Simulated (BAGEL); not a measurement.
# B3LYP/6-31G(d) (density fitting with cc-pvqz-jkfit, spherical functions) run of C5H10 (SMILES C1CCCC1)

What is the energy change on altering one bond length of C5H10 at B3LYP/6-31G* (density fitting with cc-pvqz-jkfit, spherical functions)? 

The results are computed with BAGEL 1.2.2.

2 further runs of the same task are left out: 1 that didn't finish, 1 set aside as unsound or not needed.

**1. The system as given**

The species is C5H10 (15 atoms), meant as a singlet with charge 0. SMILES: `C1CCCC1`. Geometry: relaxed at PBE0-D4/def2-TZVP. This is one conformer, not always the lowest.

Bond lengths: C1–C2 1.523 Å, C2–C3 1.528 Å, C3–C4 1.543 Å, C1–C5 1.528 Å, C4–C5 1.543 Å, C1–H6 1.092 Å, C1–H7 1.096 Å, C2–H8 1.096 Å, C2–H9 1.092 Å, C3–H10 1.094 Å, C3–H11 1.092 Å, C4–H12 1.092 Å, C4–H13 1.092 Å, C5–H14 1.092 Å, C5–H15 1.094 Å. Some angles: C1–C2–C3 103.1°, C2–C1–C5 103.1°, C2–C3–C4 105.2°, C3–C4–C5 105.9°, C1–C5–C4 105.1°, C1–C2–H8 109.5°, C1–C2–H9 113.6°, C3–C2–H8 110.2°, C3–C2–H9 113.0°, C2–C1–H6 113.6°.

**2. The energy at B3LYP/6-31G(d) (density fitting with cc-pvqz-jkfit, spherical functions)**

Contents of job.json:

```json
{ "bagel" : [

{
  "title" : "molecule",
  "basis" : "6-31gs.json",
  "df_basis" : "cc-pvqz-jkfit",
  "angstrom" : "true",
  "geometry" : [
    { "atom" : "C", "xyz" : [   -0.794590,    0.948170,    0.314450 ] },
    { "atom" : "C", "xyz" : [   -0.271830,   -0.143960,    1.238930 ] },
    { "atom" : "C", "xyz" : [    0.988900,   -0.629360,    0.524780 ] },
    { "atom" : "C", "xyz" : [    0.674440,   -0.503780,   -0.980570 ] },
    { "atom" : "C", "xyz" : [   -0.612780,    0.340830,   -1.075540 ] },
    { "atom" : "H", "xyz" : [   -1.826570,    1.239710,    0.522360 ] },
    { "atom" : "H", "xyz" : [   -0.173440,    1.844960,    0.419210 ] },
    { "atom" : "H", "xyz" : [   -1.007220,   -0.954150,    1.300160 ] },
    { "atom" : "H", "xyz" : [   -0.080320,    0.200470,    2.257690 ] },
    { "atom" : "H", "xyz" : [    1.827570,    0.022090,    0.787630 ] },
    { "atom" : "H", "xyz" : [    1.274390,   -1.643240,    0.812310 ] },
    { "atom" : "H", "xyz" : [    0.532290,   -1.483420,   -1.441640 ] },
    { "atom" : "H", "xyz" : [    1.501870,   -0.028800,   -1.511900 ] },
    { "atom" : "H", "xyz" : [   -0.565460,    1.093910,   -1.864690 ] },
    { "atom" : "H", "xyz" : [   -1.467270,   -0.303400,   -1.303200 ] }
  ]
},
{
  "title" : "ks",
  "xc_func" : "b3lyp",
  "charge" : 0
},
{
  "title" : "print",
  "file" : "orbitals.molden",
  "orbitals" : "true"
}

]}
```

The basis set 6-31G* is read from a file made from the Basis Set Exchange's data (not shown).

Run with:

```console
BAGEL_NUM_THREADS=1 BAGEL job.json > job.out
```

Log:

```text
* using 1 threads per process

  ===============================================================
  ===============================================================

  *** Geometry ***

  { "atom" : "C", "xyz" : [     -1.501557,      1.791782,      0.594224 ] },
  { "atom" : "C", "xyz" : [     -0.513684,     -0.272045,      2.341238 ] },
  { "atom" : "C", "xyz" : [      1.868750,     -1.189318,      0.991690 ] },
  { "atom" : "C", "xyz" : [      1.274507,     -0.952006,     -1.853009 ] },
  { "atom" : "C", "xyz" : [     -1.157986,      0.644075,     -2.032476 ] },
  { "atom" : "H", "xyz" : [     -3.451717,      2.342712,      0.987117 ] },
  { "atom" : "H", "xyz" : [     -0.327754,      3.486469,      0.792192 ] },
  { "atom" : "H", "xyz" : [     -1.903370,     -1.803082,      2.456946 ] },
  { "atom" : "H", "xyz" : [     -0.151783,      0.378833,      4.266416 ] },
  { "atom" : "H", "xyz" : [      3.453607,      0.041744,      1.488405 ] },
  { "atom" : "H", "xyz" : [      2.408248,     -3.105274,      1.535043 ] },
  { "atom" : "H", "xyz" : [      1.005882,     -2.803258,     -2.724305 ] },
  { "atom" : "H", "xyz" : [      2.838123,     -0.054424,     -2.857077 ] },
  { "atom" : "H", "xyz" : [     -1.068565,      2.067190,     -3.523753 ] },
  { "atom" : "H", "xyz" : [     -2.772738,     -0.573343,     -2.462691 ] },

  Number of auxiliary basis functions:     1040

  Since a DF basis is specified, we compute 2- and 3-index integrals:
    o Being stored without compression. Storage requirement is 0.067 GB

  Number of basis functions:       90
  Number of electrons      :       40

    * METHOD: MOLECULE                             1.07

  *** Kohn-Sham DFT ***

    * Removing 33326 points whose weight is below 1.00e-10
    * Grid points: 190264

  === Nuclear Repulsion ===
   188.3676439413

       - DIIS with orbital gradients will be used.

  === KS iteration (b3lyp / 6-31gs.json) ===
      0       -156.39328256          0.17878290           0.61
      1       -166.58601189          0.10950827           0.60
      2       -168.40486039          0.18905959           0.59
      3       -190.52234693          0.09743166           0.60
      4       -193.48151058          0.07906173           0.59
      5       -194.46815989          0.06243712           0.59
      6       -196.30708237          0.02077175           0.60
      7       -196.52135626          0.00725398           0.58
      8       -196.55307373          0.00037809           0.60
      9       -196.55314816          0.00004077           0.59
     10       -196.55314875          0.00002001           0.58
     11       -196.55314894          0.00000774           0.57
     12       -196.55314898          0.00000060           0.58
     13       -196.55314898          0.00000018           0.56
     14       -196.55314898          0.00000015           0.56
     15       -196.55314898          0.00000001           0.56
     16       -196.55314898          0.00000000           0.56
    * SCF iteration converged.

    * Permanent dipole moment:
           (   -0.001395,     0.001027,     0.001985) a.u.

    * METHOD: KS                                  11.01

    * METHOD: PRINT                                0.01

  ===============================================================
```

Wall time 12 s (1 thread of Intel Xeon 6975P-C (Granite Rapids), shared host); peak memory 0.79 GiB.

**3. The distorted shape, same level**

Contents of calc.json:

```json
{ "bagel": [

{
  "title": "molecule",
  "basis": "6-31gs.json",
  "df_basis": "cc-pvqz-jkfit",
  "angstrom": "true",
  "geometry": [
    { "atom": "C", "xyz": [   -0.947800,    0.672623,   -0.500567 ] },
    { "atom": "C", "xyz": [   -0.425040,   -0.419507,    0.423913 ] },
    { "atom": "C", "xyz": [    0.835690,   -0.904907,   -0.290237 ] },
    { "atom": "C", "xyz": [    0.521230,   -0.779327,   -1.795587 ] },
    { "atom": "C", "xyz": [   -0.765990,    0.065283,   -1.890557 ] },
    { "atom": "H", "xyz": [   -1.979780,    0.964163,   -0.292657 ] },
    { "atom": "H", "xyz": [   -0.326650,    1.569413,   -0.395807 ] },
    { "atom": "H", "xyz": [   -1.160430,   -1.229697,    0.485143 ] },
    { "atom": "H", "xyz": [   -0.080320,    0.200470,    2.257690 ] },
    { "atom": "H", "xyz": [    1.674360,   -0.253457,   -0.027387 ] },
    { "atom": "H", "xyz": [    1.121180,   -1.918787,   -0.002707 ] },
    { "atom": "H", "xyz": [    0.379080,   -1.758967,   -2.256657 ] },
    { "atom": "H", "xyz": [    1.348660,   -0.304347,   -2.326917 ] },
    { "atom": "H", "xyz": [   -0.718670,    0.818363,   -2.679707 ] },
    { "atom": "H", "xyz": [   -1.620480,   -0.578947,   -2.118217 ] }
  ]
},
{
  "title": "ks",
  "xc_func": "b3lyp"
},
{
  "title": "print",
  "file": "orbitals.molden",
  "orbitals": "true"
}

]}
```

The basis set 6-31G* is read from a file made from the Basis Set Exchange's data (not shown).

Run with:

```console
BAGEL_NUM_THREADS=1 BAGEL calc.json > calc.out
```

Log:

```text
* using 1 threads per process

  ===============================================================
  ===============================================================

  *** Geometry ***

  { "atom" : "C", "xyz" : [     -1.791082,      1.271073,     -0.945935 ] },
  { "atom" : "C", "xyz" : [     -0.803209,     -0.792753,      0.801079 ] },
  { "atom" : "C", "xyz" : [      1.579225,     -1.710026,     -0.548468 ] },
  { "atom" : "C", "xyz" : [      0.984982,     -1.472715,     -3.393168 ] },
  { "atom" : "C", "xyz" : [     -1.447511,      0.123367,     -3.572635 ] },
  { "atom" : "H", "xyz" : [     -3.741242,      1.822004,     -0.553042 ] },
  { "atom" : "H", "xyz" : [     -0.617279,      2.965761,     -0.747967 ] },
  { "atom" : "H", "xyz" : [     -2.192895,     -2.323791,      0.916787 ] },
  { "atom" : "H", "xyz" : [     -0.151783,      0.378833,      4.266416 ] },
  { "atom" : "H", "xyz" : [      3.164082,     -0.478964,     -0.051754 ] },
  { "atom" : "H", "xyz" : [      2.118723,     -3.625982,     -0.005115 ] },
  { "atom" : "H", "xyz" : [      0.716357,     -3.323966,     -4.264464 ] },
  { "atom" : "H", "xyz" : [      2.548598,     -0.575132,     -4.397236 ] },
  { "atom" : "H", "xyz" : [     -1.358089,      1.546482,     -5.063912 ] },
  { "atom" : "H", "xyz" : [     -3.062263,     -1.094051,     -4.002850 ] },

  Number of auxiliary basis functions:     1040

  Since a DF basis is specified, we compute 2- and 3-index integrals:
    o Being stored without compression. Storage requirement is 0.067 GB

  Number of basis functions:       90
  Number of electrons      :       40

    * METHOD: MOLECULE                             1.07

  *** Kohn-Sham DFT ***

    * Removing 32388 points whose weight is below 1.00e-10
    * Grid points: 191202

  === Nuclear Repulsion ===
   185.6697812513

       - DIIS with orbital gradients will be used.

  === KS iteration (b3lyp / 6-31gs.json) ===
      0       -156.14685836          0.17825897           0.61
      1       -166.49275311          0.10660767           0.58
      2       -167.83296579          0.18747519           0.58
      3       -189.57431014          0.09986047           0.57
      4       -192.67764899          0.08242253           0.58
      5       -193.46058412          0.07233421           0.58
      6       -195.18137527          0.04639095           0.57
      7       -196.09610728          0.01964744           0.58
      8       -196.36714069          0.00901571           0.58
      9       -196.42987723          0.00189392           0.58
     10       -196.43233623          0.00058573           0.57
     11       -196.43255292          0.00014023           0.58
     12       -196.43256314          0.00006129           0.57
     13       -196.43256572          0.00001059           0.57
     14       -196.43256578          0.00000530           0.57
     15       -196.43256580          0.00000137           0.58
     16       -196.43256580          0.00000027           0.58
     17       -196.43256580          0.00000005           0.58
     18       -196.43256580          0.00000002           0.59
     19       -196.43256580          0.00000001           0.58
    * SCF iteration converged.

    * Permanent dipole moment:
           (    0.031291,     0.118360,     0.640720) a.u.

    * METHOD: KS                                  12.67

    * METHOD: PRINT                                0.01

  ===============================================================
```

Wall time 14 s (1 thread of Intel Xeon 6975P-C (Granite Rapids), shared host); peak memory 0.79 GiB.

**4. Results**

Level: B3LYP/6-31G* (density fitting with cc-pvqz-jkfit, spherical functions).

```
                                                         quantity          value
                                        first shape: total energy  -196.55315 Eh
                                       first shape: dipole moment         0.01 D
                                         first shape: HOMO energy       -8.39 eV
                                         first shape: LUMO energy        2.34 eV
                                       first shape: HOMO–LUMO gap       10.72 eV
                                    distorted shape: total energy  -196.43257 Eh
                                   distorted shape: dipole moment         1.66 D
                                     distorted shape: HOMO energy       -6.97 eV
                                     distorted shape: LUMO energy       -1.22 eV
                                   distorted shape: HOMO–LUMO gap        5.75 eV
energy change with the C2–H9 bond stretched from 1.092 to 1.966 Å       3.281 eV
```

With the C2–H9 bond stretched from 1.092 to 1.966 Å the energy rises by 3.28 eV (76 kcal/mol). The first shape isn't relaxed at this level, so the change isn't measured from a minimum. A restricted reference can't describe the breaking bond well at this length.
